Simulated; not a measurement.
Molecule: CHN, net charge 0, triplet state. 
Structure (B3LYP-D3(BJ)/def2-TZVP minimum search):
```xyz
3

C     -0.5008    -0.2815     0.1823
N      0.6354     0.2128    -0.1343
H     -1.4433     0.1990    -0.1535
```
Charge 0, spin multiplicity 3.

Basis-set convergence of Hartree-Fock and CCSD(T) correlation energies (hartree) with the program. Frozen core in correlated methods unless marked; unrestricted references for open shells; no spin-orbit coupling. Non-relativistic.

```csv
basis,functions,E(HF),"E(corr, CCSD(T))"
def2-SVP,33,-92.66765,-0.26538
def2-TZVPP,76,-92.78029,-0.32140
def2-QZVPP,144,-92.78428,-0.33960
```

Question: Extrapolate the correlation energy of the two largest sets (X = 3 and 4) as X^-3.

Answer: E(corr) = (64·(-0.33960) - 27·(-0.32140))/37 = -0.3529 Eh, an estimate of the basis-set limit. The largest set recovers 96.2 % of it.
